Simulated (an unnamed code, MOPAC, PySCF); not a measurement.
Complex: HF (SMILES F) (first 2 atoms) with HF (SMILES F); geometry from B3LYP-D3(BJ)/def2-TZVP, rigid monomers moved along the line of their centres of mass till F1···H4 is 3.25 Å.
(charge 0, multiplicity 1):
```csv
atom,x (Å),y (Å),z (Å)
F,-0.0019,-0.0457,0.2412
H,-0.5306,-0.7020,-0.1468
F,-0.1993,-0.4685,4.3737
H,-0.0541,-0.2467,3.4804
```

Counterpoise-corrected where a basis set is named; no monomer relaxation. Rows marked so take none.

Correlated levels freeze the cores. Rows in 6-311+G**, 6-31G* carry no dispersion term and start afresh at each structure (6-31G* with six Cartesian d functions). The state reached by PM7 isn't checked; PM7 holds dispersion and hydrogen-bond terms.

The values were computed with the unnamed code; MOPAC for PM7 (differences of heats of formation); PySCF for 6-311+G** rows, 6-31G* rows, the dispersion terms. Values without a source in brackets are computed.

```
level                              interaction energy (kcal/mol)
---------------------------------  -----------------------------
PM7                                                        -0.65
HF/aug-cc-pVDZ                                             -1.32
r2SCAN-D3(BJ)/def2-TZVPPD                                  -1.29
B3LYP/6-311+G** (no counterpoise)                          -1.37
B3LYP-D3(BJ)/def2-TZVPPD                                   -1.26
M06-2X/6-31G* (no counterpoise)                              [?]
wB97X-V/def2-TZVPPD                                        -1.28
MP2/aug-cc-pVDZ                                            -1.25
CCSD(T)/aug-cc-pVDZ                                        -1.24
```

**Question.** Fill in the missing entries.

**Answer.** 
- M06-2X/6-31G* (no counterpoise), interaction energy (kcal/mol): -1.60
